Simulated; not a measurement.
Ideal-gas functions of `C[S][MgH]` at 500 K and 1 bar, from a frequency run at PBE0-D4/def2-TZVP.

Molar mass 72.41 g/mol, point group Cs (symmetry number 1), electronic degeneracy 1, moments of inertia 29.708, 124.382, 150.892 u Å². Harmonic wavenumbers (cm⁻¹, unscaled): 65, 117, 316, 316, 437, 720, 958, 971, 1347, 1475, 1480, 1639, 3059, 3143, 3146.

Use S(trans) = R[1.5 ln M + 2.5 ln T − 1.1517]; rotational temperatures θ = 24.2544 K / I; S(rot) = R[ln(√π/σ · √(T³/θAθBθC)) + 1.5]; for each mode x = 1.438777 ν̃/T, S = R[x/(eˣ − 1) − ln(1 − e⁻ˣ)] and H = RT x/(eˣ − 1); 1 cm⁻¹ = 0.0119627 kJ/mol; R = 8.31446 J/(mol·K).

By hand: the entropy, in J/(mol·K).

Translation 173.0. Rotation: θ = 0.8164, 0.195, 0.1607 K, giving 110.0. Vibration, mode by mode: 22.27, 17.41, 9.39, 9.39, 6.94, 3.60, 2.10, 2.04, 0.86, 0.63, 0.63, 0.43, 0.01, 0.01, 0.01, in all 75.7. Electronic 0.0. Sum 358.7 J/(mol·K).

By hand: H − E and G − E in kJ/mol, counted from the electronic energy.

Zero-point energy ½ × 19189 × 0.0119627 = 114.8; thermal vibration 18.3; translation, rotation and pV give 4 RT = 16.6. H − E = 149.7 kJ/mol, and G − E = 149.7 − 500 × 358.7/1000 = -29.7 kJ/mol.

Vibration gives 21 % of the entropy, 39.7 J/(mol·K) of it from the modes under 150 cm⁻¹: soft modes count most, and the harmonic formula is weakest for them.

Wall times of runs on this molecule (7 atoms): PBE0-D4/def2-TZVP relaxation, 10 s; PBE0-D4/def2-TZVP vibrational analysis, 47 s. They ran on 2 threads of AMD EPYC 7R13. The hosts were shared, and the program was a development build.
